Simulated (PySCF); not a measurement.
## Electronic absorption of C3H6S2

C3H6S2.
Geometry (PBE0-D3(BJ)/def2-SVP, Å), atoms numbered from 1 in this order:
```
atom  x, y, z in Å
C1    -1.450   -0.100   -0.198
C2    -0.288   -0.155    0.740
S3    -0.430   -0.005    2.355
C4     1.063   -0.341    0.108
S5     1.618    1.198   -0.703
H6    -1.241    0.610   -1.015
H7    -1.591   -1.092   -0.663
H8    -2.371    0.184    0.322
H9     1.802   -0.666    0.851
H10    1.018   -1.082   -0.707
H11    1.634    1.936    0.428
```

Theory: TDDFT CAM-B3LYP/def2-SVPD, vertical, gas phase, core orbitals frozen in the response (PySCF 2.14.0, density-fitted response routines).

Problem. List the vertical singlet excitations with oscillator strengths and describe the spectrum.

Solution. 

```
state  E (eV)  ν̃ (cm⁻¹)       f  main configurations (H = HOMO, L = LUMO)
   S1    2.50      20180  0.0003                                 H→L (97%)
   S2    4.43      35710   0.018                               H-1→L (93%)
   S3    5.58      45040   0.261                               H-2→L (88%)
   S4    5.77      46570  0.0062                H-1→L+1 (44%), H→L+1 (30%)
   S5    6.12      49330   0.099                H→L+1 (52%), H-1→L+1 (24%)
   S6    6.31      50900  0.0053                  H-3→L (74%), H-4→L (20%)
   S7    6.44      51980   0.020                H-1→L+2 (46%), H→L+2 (44%)
   S8    6.71      54120   0.011      H→L+5 (53%), H→L+4 (23%), H→L+6 (8%)
   S9    6.78      54720  0.0041    H-1→L+2 (37%), H→L+2 (34%), H→L+6 (9%)
  S10    7.19      57970  0.0079                               H→L+3 (68%)
```

Triplets (Tamm–Dancoff): T1 2.05 eV, H→L (96%); T2 3.13 eV, H-2→L (87%); T3 4.17 eV, H-1→L (82%); T4 5.42 eV, H-1→L+1 (50%), H→L+1 (15%), H-1→L+3 (10%).

The lowest singlet lies at 2.50 eV (496 nm, visible) and is dark (f under 0.0005); its leading configuration is HOMO→LUMO (97%). The most intense listed level is S3 at 5.58 eV (222 nm, f = 0.261), 3.08 eV above S1. S1 has the pattern of n→π* at C=S. The oscillator strengths of these states sum to 0.432; summed over the whole spectrum of an exact calculation they would give the number of electrons, 56 (Thomas–Reiche–Kuhn). Weighted by f, the mean energy of these states is 5.77 eV. The listed states span 4.69 eV, and the widest gap between neighbours is 1.93 eV (S1 to S2). S1 lies in the visible range (380 to 750 nm), at 496 nm, dark in the vertical dipole picture (f under 0.0005); light of that wavelength is blue-green, and its complementary colour is red; a Tamm–Dancoff triplet lies at 605 nm, without intensity as long as spin–orbit coupling is left out. The vertical ionisation energy (ΔSCF) is 8.70 eV, 1.51 eV above S10. The window holds the lowest 10 singlets.

One conformer stands for the species.

Run time: the TDDFT CAM-B3LYP/def2-SVPD run behind this (11 atoms in its input) took 2 min on one thread (processor not recorded).
